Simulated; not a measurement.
## Relaxing BaGe2

These are results of DFT PBE, scalar-relativistic, plane waves, PAW, not measurements. Cutoff 420 eV, Γ-centred k mesh, Gaussian smearing, no spin polarisation in the final step.

BaGe2 was placed on the MoSi2 (C11b) structure type (I4/mmm, No. 139), with Ba in place of Mo, Ge in place of Si, at a guessed volume.

```
CELL_PARAMETERS angstrom
-2.02813 2.02813 4.97526
2.02813 -2.02813 4.97526
2.02813 2.02813 -4.97526
ATOMIC_POSITIONS crystal
Ba 0.00000 0.00000 0.00000
Ge 0.66500 0.66500 0.00000
Ge 0.33500 0.33500 0.00000
```

Cell and atoms relax at zero pressure; the relaxation can't lower the symmetry of the start. After a coarse first stage the cell is made exact in the group found at 0.06 Å.

Formation energies are uncorrected and refer to the elements' standard structures at the same level.

Q: Describe the relaxed structure.

A: It keeps I4/mmm (No. 139). The result has the MoSi2 (C11b) structure. Conventional cell: a = 3.677 Å, c = 11.723 Å. Around Ba lie 10 Ge at 3.44–3.55 Å and 4 Ba at 3.68 Å; Ge has 4 Ge at 2.79 Å, 5 Ba at 3.44–3.55 Å and 4 Ge at 3.68 Å.

Space group I4/mmm (No. 139). a = 3.677 Å, b = 3.677 Å, c = 11.723 Å, α = 90.00°, β = 90.00°, γ = 90.00°
| atom | site | symmetry | x | y | z |
| --- | --- | --- | --- | --- | --- |
| Ba | 2a | 4/mmm | 0.0000 | 0.0000 | 0.0000 |
| Ge | 4e | 4mm | 0.5000 | 0.5000 | 0.2066 |

Q: What are its volume, energy, density and gap?

A: The volume per atom is 26.41 Å³, the density is 5.92 g/cm³ and the energy over the elements is -0.31 eV/atom. The gap on the 18×18×18 mesh is 0 eV (a metal).

The final run used a 18×18×18 mesh on its 3-atom cell and 0.10 eV smearing. For metals, differences of a few meV/atom aren't resolved. Symmetry constrained the relaxation, so the result can be a saddle point.

Cost: 3 runs of about 4.7 core-minutes in all, on Arm Neoverse V1 (shared hosts).